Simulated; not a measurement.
Input (revPBE/def2-TZVPD):

Input:
```yaml
crystal:
  periodic: [false, false, false]
  atoms:
    - {symbol: C, position_ang: [-0.01075073, 0.64443952, -0.00020773]}
    - {symbol: C, position_ang: [1.14148505, -0.05703999, 0.00113003]}
    - {symbol: F, position_ang: [-1.11822560, -0.31777191, -0.00099264]}
    - {symbol: H, position_ang: [1.19675056, -1.15149369, 0.00151889]}
    - {symbol: H, position_ang: [2.08287389, 0.48704365, 0.00188105]}
basis:
  gaussian:
    orbitals: def2-TZVPD
hamiltonian:
  xc: {name: revPBE}
total_charge: -1
output: {forces: true}
```

End of the output:

```
integrals: 0.03 GiB planned
647 factors; their error is unknown
mean field: 0.33 GiB planned
mean field evaluation 1: about -4807.5762 eV, gradient 8.9e1 eV
mean field evaluation 2: about -4748.5367 eV, gradient 1.8e2 eV
mean field evaluation 4: about -4816.8501 eV, gradient 4.1e1 eV
mean field evaluation 8: about -4822.2267 eV, gradient 4.8e-2 eV
mean field evaluation 16: about -4822.2090 eV, gradient 8.0e-5 eV
mean field -4822.20899817 eV, -177.2129120720 hartree, gradient 1.0e-5 eV, S^2 0.000000; 0 other end points of the search recorded, 0 dependent functions left out
the calculation of the forces begins
reference -4822.20904618 eV, -177.2129138364 hartree; 12, 12 occupied and 120, 120 virtual orbitals, 647 factors
Total energy: -4822.20904618 eV, -177.2129138364 hartree
Atom 0 at    -0.010751     0.644440    -0.000208 Å, force    -0.272497     0.345653    -0.000371 eV/Å
Atom 1 at     1.141485    -0.057040     0.001130 Å, force     0.346764    -0.025841     0.000346 eV/Å
Atom 2 at    -1.118226    -0.317772    -0.000993 Å, force    -0.363665    -0.125974    -0.000316 eV/Å
Atom 3 at     1.196751    -1.151494     0.001519 Å, force     0.023449    -0.359756     0.000133 eV/Å
Atom 4 at     2.082874     0.487044     0.001881 Å, force     0.265948     0.165918     0.000208 eV/Å
Dipole moment:     0.116966    -0.467423     0.000257 e Å
```

It need not be the lowest isomer of its formula. Whether it binds its extra electron was not tested at this geometry.
